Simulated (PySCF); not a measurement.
**wB97X-V/6-31G run of HCl (SMILES Cl)**

Aim: the energy change on altering one bond length of HCl at wB97X-V/6-31G, from 2 runs. 

Program for the calculation: PySCF 2.14.0.

12 further runs of the same task are left out: 3 that didn't finish, 9 set aside as unsound or not needed.

**1. Starting point**

The species is HCl (2 atoms), meant as a singlet with charge 0. SMILES: `Cl`. The coordinates come from a PBE0-D4/def2-TZVP relaxation.

Bond lengths: Cl1–H2 1.279 Å.

**2. A single-point energy at wB97X-V/6-31G**

The input, calc.py:

```python
from pyscf import gto, dft

molecule = gto.M(
    atom='''
Cl     1.031790    -0.337316     0.530635
H     -1.031790     0.337316    -0.530635
''',
    max_memory=1860,
    basis='6-31g',
    verbose=3,
    spin=0,
    unit='bohr',
)

mf = dft.RKS(molecule)
mf.xc = 'wb97x-v'
mf.conv_tol = 1e-10
mf.grids.level = 5
mf.nlcgrids.level = 1
mf.kernel()
if not mf.converged:
    mf = mf.newton().run(mf.mo_coeff, mf.mo_occ)

e_final = mf.e_tot
print('E = %.10f Eh' % e_final)
```

The run is started by

```sh
$ OMP_NUM_THREADS=1 python calc.py
```

What it wrote:

```text
converged SCF energy = -460.687822539163
E = -460.6878225392 Eh
```

Wall time 3.9 s (1 thread of Arm Neoverse V1, shared host); peak memory 0.15 GiB.

**3. The distorted shape at the same level**

The input, job.py:

```python
from pyscf import gto, dft

mol = gto.M(
    atom=[
    ('Cl', (1.419579, -0.464093, 0.730069)),
    ('H', (-0.546000, 0.178500, -0.280800)),
],
    spin=0,
    verbose=3,
    basis='6-31g',
    max_memory=1860,
)

mf = dft.RKS(mol)
mf.xc = 'wb97x-v'
mf.grids.level = 5
mf.nlcgrids.level = 1
mf.conv_tol = 1e-10
mf.kernel()
if not mf.converged:
    mf = mf.newton().run(mf.mo_coeff, mf.mo_occ)

e_tot = mf.e_tot
print('E(%s) = %.9f' % ('WB97X-V', e_tot))
```

The run is started by

```sh
$ OMP_NUM_THREADS=1 python job.py
```

What it wrote:

```text
converged SCF energy = -460.554626161966
E(WB97X-V) = -460.554626162
```

Run time: 4.2 s. Hardware: 1 thread of Arm Neoverse V1, shared host; peak memory 0.15 GiB.

**4. Results**

Level: wB97X-V/6-31G.

```
                                                          quantity          value
                                         first shape: total energy  -460.68782 Eh
                                        first shape: dipole moment         1.86 D
                                          first shape: HOMO energy      -11.94 eV
                                          first shape: LUMO energy        2.97 eV
                                        first shape: HOMO–LUMO gap       14.92 eV
                                     distorted shape: total energy  -460.55463 Eh
                                    distorted shape: dipole moment         2.40 D
                                      distorted shape: HOMO energy      -11.45 eV
                                      distorted shape: LUMO energy       -3.50 eV
                                    distorted shape: HOMO–LUMO gap        7.96 eV
energy change with the Cl1–H2 bond stretched from 1.279 to 2.302 Å       3.624 eV
```

**Reading.** With the Cl1–H2 bond stretched from 1.279 to 2.302 Å the energy rises by 3.62 eV (350 kJ/mol). The first shape isn't relaxed at this level, so the change isn't measured from a minimum. A restricted reference can't describe the breaking bond well at this length.
